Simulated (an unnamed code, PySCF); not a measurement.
Gas-phase enthalpy of formation at 298 K, by the atomisation route, of c1cn[nH]c1 (SMILES; C3H4N2). Each molecule is optimised on its own at B3LYP-D3(BJ)/def2-TZVP (unnamed code). Correlated levels leave the core frozen unless marked. UHF or UKS for open shells. Spin-orbit coupling is left out. No relativistic terms. CBS marks a two-point X^-3 extrapolation of the correlation energy; Hartree-Fock from the larger set (for Q and 5 zeta extrapolated as (X+1)exp(-9√X)). Thermal terms are rigid-rotor harmonic-oscillator values from B3LYP-D3(BJ) frequencies (PySCF) at 298.15 K and 1 atm. 1 Eh = 627.5095 kcal/mol.

| species | count | E, CCSD(T)/CBS(cc-pVQZ,cc-pV5Z) (unnamed code) (Eh) | E, PBE/def2-TZVPD (unnamed code) (Eh) | measured ΔHf at 0 K (kcal/mol) | H(298) - H(0) of the element (kcal/mol) |
|---|---|---|---|---|---|
| c1cn[nH]c1 | 1 | -225.92167 | -226.02019 | - | - |
| C atom | 3 | -37.78969 | -37.79605 | 169.98 | 0.25 |
| H atom | 4 | -0.50000 | -0.49962 | 51.63 | 1.01 |
| N atom | 2 | -54.53058 | -54.53224 | 112.53 | 1.04 |

Molecule: zero-point energy 44.63, H(298) - H(0) 2.94 kcal/mol. The route leaves out scalar relativity and anharmonic zero-point terms, the atoms' spin-orbit terms, and in the frozen-core level the core correlation. Atomic data: G2/97 table in ASE.

Measured: 42.9 kcal/mol (CRC Handbook, as tabulated in the package chemicals). This is an older compilation, not checked against later work.

**Question.** Work out De, D0 and ΔHf at 0 and 298 K at both levels, and their errors against the measured value.

**Answer.** 
The atoms' values sum to 941.52 (0 K) and 6.87 (thermal), in kcal/mol.
- CCSD(T)/CBS(cc-pVQZ,cc-pV5Z): De = 935.89; D0 = 935.89 - 44.63 = 891.26; ΔHf(0 K) = 941.52 - 891.26 = 50.26; ΔHf(298 K) = 50.26 + 2.94 - 6.87 = 46.33; error +3.4.
- PBE/def2-TZVPD: De = 984.61; D0 = 984.61 - 44.63 = 939.98; ΔHf(0 K) = 941.52 - 939.98 = 1.54; ΔHf(298 K) = 1.54 + 2.94 - 6.87 = -2.39; error -45.3.
